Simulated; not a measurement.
A nudged elastic band was laid between two geometries of CH3 + H2 (6 atoms, charge 0, multiplicity 2).

These are results of UKS r2SCANh-D4/def2-SVPD, not measurements.

* movable images: 5
* climbing image: yes
* spring: 5.0 eV/Å²
* optimiser: quadratic models (default)
* start path: through a guess of the saddle point
* force threshold: 0.05 eV/Å
* iteration limit: 60
* end points: relaxed

Image 0:

```xyz
6
Properties=species:S:1:pos:R:3
H -1.355 -1.233 0.196
H -1.913 -1.739 0.277
C 0.815 0.742 -0.118
H 1.553 -0.055 -0.076
H 0.401 1.048 -1.075
H 0.499 1.238 0.795
```

Image 6:

```xyz
6
Properties=species:S:1:pos:R:3
H -0.393 -0.357 0.056
H -2.064 -1.878 0.300
C 0.414 0.376 -0.060
H 1.379 -0.141 -0.058
H 0.286 0.910 -1.008
H 0.379 1.090 0.770
```

(1) Which bonds break or form, and what moves?

(2) Give the energies along the band, and the barrier.

(3) What is the geometry of the highest image?

(4) What are the harmonic wavenumbers there?

Answers

(1) Bonds broken: H1–H2. Bonds formed: H1–C3. CH3 + H2 becomes CH4 + H.

(2) The forces met the threshold. The highest image is number 3 of 0 to 6, 7.0 kcal/mol above the first end and 9.4 kcal/mol above the last; the last end lies 2.4 kcal/mol below the first. A vibrational analysis at the climbing image gives one clearly imaginary mode, 1030i cm⁻¹: a first-order saddle point.

| image | path coordinate (Å) | energy (kcal/mol) | H1–H2 (Å) | H1–C3 (Å) |
| --- | --- | --- | --- | --- |
| 0 | 0.00 | 0.0 | 0.76 | 2.95 |
| 1 | 0.50 | 0.3 | 0.76 | 2.52 |
| 2 | 1.01 | 1.9 | 0.77 | 2.08 |
| 3 | 1.51 | 7.0 | 0.88 | 1.46 |
| 4 | 1.90 | -0.8 | 1.41 | 1.12 |
| 5 | 2.29 | -2.2 | 1.85 | 1.10 |
| 6 | 2.68 | -2.4 | 2.27 | 1.10 |

(3) 
```xyz
6
Properties=species:S:1:pos:R:3:forces:R:3
H -0.688 -0.628 0.101 -0.01 0.00 0.00
H -1.338 -1.217 0.194 0.01 0.01 0.00
C 0.383 0.349 -0.056 0.01 0.01 0.00
H 1.269 -0.286 -0.038 0.00 -0.01 0.00
H 0.138 0.798 -1.018 -0.01 0.00 -0.01
H 0.236 0.985 0.818 -0.01 0.00 0.01
```

(4) 1030i, 521, 521, 975, 1034, 1035, 1395, 1395, 2172, 3101, 3281, 3281 cm⁻¹.

The run took 46 s on 2 threads of Arm Neoverse V2, with other jobs on the host, peak memory 0.13 GiB.
